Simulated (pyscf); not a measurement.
Structures and frequencies: ωB97X-D3(BJ)/def2-SVP in PySCF.

Question: Estimate the classical barrier height and the reaction energy of F–SiH(F)–F + hydrogen fluoride (HF) → F–SiH₂–F + fluorine (F–F) at ωB97M-D3(BJ)/def2-TZVP. The step runs on the singlet surface, breaks F–Si, F–H and forms H–Si, F–F; take the separated reactants as zero.

Answer: ΔE‡ = 7.94 eV, ΔE = +7.09 eV. Zero-point energy shifts the barrier by -0.09 eV. It is a four-centre exchange, with an imaginary mode of 526i cm⁻¹. At the saddle there is also a short F–Si contact that neither side keeps. The same reactants can far more easily swap a fluorine between Si and H, which gives back F–SiH(F)–F + HF (barrier +1.13 eV at ωB97M-D3(BJ)/def2-TZVP, against +7.94 eV here). One saddle was located; it need not be the lowest between these sides. The saddle was computed spin-restricted, and that solution is unstable towards spin polarisation: a spin-polarised one lies lower at this geometry, so biradical character is likely and single-reference numbers are less safe.
